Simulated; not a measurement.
Consider the substitution at a C–C bond: `N#CC(F)(F)F` + `OCF` → `N#COCF` + `FC(F)F`.

Gas-phase electronic energies from the program, PBE0-D4/def2-TZVP geometries. CCSD(T)/CBS is the MP2 limit (def2-TZVPP, def2-QZVPP) plus CCSD(T) − MP2 in def2-TZVPP, frozen cores. This one scheme is used for every species. Functionals use def2-TZVPP. One conformer a species, not always the lowest.

```csv
level,ΔE (kJ/mol)
ωB97X-V,23.6
PBE,21.4
r2SCAN,22.6
SCS-MP2/def2-QZVPP,30.4
```

Problem. What does CCSD(T)/CBS give? (Estimate.)

Solution. The calculation gave: +30.9 kJ/mol. The listed levels differ from it by -7.3, -9.5, -8.3, -0.5 kJ/mol.

Largest T1 diagnostic among the species: 0.014.

In def2-TZVPP, CCSD(T) changes the Hartree–Fock value by +14.9 kJ/mol (the triples alone add +0.6 kJ/mol) and MP2 changes it by +16.3 kJ/mol.

CCSD(T)/CBS has its own doubt, a few kJ/mol and more with outer-core shells, so smaller differences from it don't rank the levels.

Wall-clock times of runs on species here: CCSD(T)/def2-QZVPP single point (2 runs), 21 to 44 s each. They ran on 2 to 4 threads of AMD EPYC 7R13 or Arm Neoverse V2, plus one NVIDIA H100 GPU for one of the runs. Shared hosts and GPUs; development build.
